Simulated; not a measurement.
System: spinel ZnGa₂O₄. Method: rVV10 (PAW).

Run with plane-wave cutoff 520 eV, 8×8×8 k mesh, Fermi–Dirac smearing 0.01 eV, scalar-relativistic PAW data made under PBE.

Shape and atoms are relaxed at each volume.

Pressure at four volumes; x = ln(V/10.877 Å³). One pressure is withheld.

```tsv
V (Å³/atom)	x	P (GPa)
10.442	-0.0408	?
10.659	-0.0202	3.58
10.877	0.0000	0.00
11.312	0.0392	-6.07
```

Q: Pass a parabola P(x) through the three rows shown, estimate the bulk modulus and its pressure derivative near zero pressure, and predict the withheld pressure.

A: Slopes between the rows: (0.00 − (3.58))/(0.0000 − (-0.0202)) = -177.23 and (-6.07 − (0.00))/(0.0392 − (0.0000)) = -154.85 GPa. Their difference over the span 0.0594 is c = 22.38/0.0594 = 376.8 GPa, so P(x) = 3.58 + (-177.23)(x − (-0.0202)) + 376.8 (x − (-0.0202))(x − (0.0000)). At the middle row B = −dP/dx = −[-177.23 + 376.8 × 0.0202] = 169.6 GPa, and B′ = dB/dP = 2c/B = 4.4. At x = -0.0408 the parabola gives 7.55 GPa; the run gives 7.58 GPa. The Birch–Murnaghan fit to the energies at all volumes has B0 = 169 GPa and B′ = 4.6.

Note: the bulk modulus comes from volumes at which shape and atoms were relaxed.
